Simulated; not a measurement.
Lattice constant a (Å) of 28 elemental solids other than molecular ones, computed with PBE (PAW) and with LDA (plane waves, PAW). The set holds measured phases with no doubt noted on the run or the magnetic state but for the caveats below. 108 more of the class have both values but aren't in it, for one of these reasons: built or high-temperature cells, doubts on the run or the magnetic state, unlike cells, values of zero, layered or molecular crystals, cells that aren't cubic. Solids without a value at one level (not run, failed, or a magnetic order lost), or held back for tests, aren't counted.

All rows, in order of the shift (worked out from unrounded values):

```
solid                   PBE    LDA  shift (%)
--------------------  -----  -----  ---------
bcc Cs                6.162  5.766      -6.42
bcc Ba                5.021  4.757      -5.26
bcc Rb                5.670  5.376      -5.17
bcc K                 5.284  5.044      -4.54
fcc Sr                6.030  5.793      -3.93
fcc Ag                4.147  4.001      -3.54
bcc Na                4.197  4.053      -3.44
fcc Ca                5.526  5.337      -3.42
fcc Pb                5.040  4.880      -3.18
fcc Cu                3.629  3.518      -3.06
bcc Fe                2.831  2.750      -2.85
grey tin (α-Sn)       6.655  6.472      -2.75
fcc Ni                3.519  3.423      -2.72
fcc Au                4.158  4.047      -2.66
fcc Pd                3.943  3.840      -2.62
diamond-structure Ge  5.761  5.621      -2.43
bcc V                 2.997  2.926      -2.36
bcc Li                3.435  3.363      -2.09
fcc Rh                3.830  3.754      -1.99
bcc Ta                3.319  3.253      -1.98
fcc Pt                3.970  3.894      -1.92
bcc Nb                3.310  3.247      -1.90
bcc Mo                3.161  3.111      -1.56
fcc Ir                3.871  3.811      -1.54
bcc W                 3.184  3.135      -1.53
fcc Al                4.040  3.982      -1.42
diamond-structure Si  5.470  5.402      -1.25
diamond               3.572  3.532      -1.11
```

The shift from PBE to LDA has a median of -2.64 %, and eight in ten lie between -4.73 % and -1.50 %; LDA is the larger in 0 of 28.

The program's runs of these crystals have no spin polarisation, but for bcc Fe, fcc Ni.

Density-functional runs with spin start from parallel moments for bcc Fe, parallel moments for fcc Ni.

Spin–orbit coupling is left out, also for the solids with elements from indium on (bcc Ta, fcc Pt, bcc Ba, grey tin (α-Sn), bcc W, fcc Ir, bcc Cs, fcc Pb, fcc Au); its size isn't shown.

Caveats: the gap of the solid is closed in this run (diamond-structure Ge). The program's density-functional and Hartree–Fock values are scalar-relativistic unless marked +SOC, with PAW data made under PBE.
